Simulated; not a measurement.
Input file for C₂H₃FO₂ (`OC(O)=CF`):

```yaml
crystal:
  periodic: [false, false, false]
  atoms:
    - {symbol: O, position_ang: [0.569658, 1.262114, 0.088765]}
    - {symbol: C, position_ang: [0.234679, -0.039208, 0.189305]}
    - {symbol: O, position_ang: [1.090496, -0.747596, 0.937242]}
    - {symbol: C, position_ang: [-0.844568, -0.579446, -0.367020]}
    - {symbol: F, position_ang: [-1.690720, 0.246585, -1.036572]}
    - {symbol: H, position_ang: [-0.066459, 1.695170, -0.493018]}
    - {symbol: H, position_ang: [1.932225, -0.278874, 0.949408]}
    - {symbol: H, position_ang: [-1.133211, -1.615845, -0.323912]}
basis:
  gaussian: {orbitals: def2-SVP}
correlation: {method: ccsd_t}
```

```sh
$ dft run in.yaml --threads 4 --pin off --events-out ev --progress --plain
```

Output of the program, abridged:

```
Functional definition: HF
838 factors; integrals over basis functions are off by at most 1.4e-3 eV
mean field evaluation 1: about -8877.6403 eV, gradient 3.6e1 eV
mean field evaluation 2: about -8877.7696 eV, gradient 3.6e1 eV
mean field evaluation 4: about -8880.3893 eV, gradient 3.7e0 eV
mean field evaluation 8: about -8880.4284 eV, gradient 2.2e-1 eV
mean field -8880.42855125 eV, -326.3497298878 hartree, gradient 1.3e-6 eV, S^2 0.000000; 0 other end points of the search recorded, 0 dependent functions left out
5 core orbitals not correlated: weight in the atoms' cores, before any rotation towards them, 1.000 or more for the frozen orbitals, at most 0.000 for the correlated occupied ones
reference -8880.42855125 eV, -326.3497298878 hartree; 15, 15 occupied and 65, 65 virtual orbitals, 838 factors
second order -22.00303692 eV of doubles, -0.00000000 eV of singles
cycle   1  -22.10992280 eV  change   -1.1e-1 eV  update   1.0e-1
cycle   2  -22.58289817 eV  change   -4.7e-1 eV  update   3.0e-2
cycle   3  -22.72337609 eV  change   -1.4e-1 eV  update   1.6e-2
cycle   4  -22.71711997 eV  change    6.3e-3 eV  update   3.5e-3
cycle   5  -22.71468804 eV  change    2.4e-3 eV  update   1.5e-3
cycle   6  -22.71529237 eV  change   -6.0e-4 eV  update   4.1e-4
cycle   7  -22.71509603 eV  change    2.0e-4 eV  update   2.0e-4
cycle   8  -22.71493213 eV  change    1.6e-4 eV  update   6.4e-5
cycle   9  -22.71496361 eV  change   -3.1e-5 eV  update   2.9e-5
cycle  10  -22.71497804 eV  change   -1.4e-5 eV  update   8.2e-6
perturbative correction -0.59070904 eV, -0.0217081567 hartree
Total energy: -8903.73423833 eV, -327.2061980908 hartree
```

It took 1.8 s on 4 threads of a server CPU on a shared host, with 0.33 GiB of host memory at the peak.

The correlation energy is -23.306 eV, 2.5 % of it from (T); the T1 diagnostic reads 0.0122.
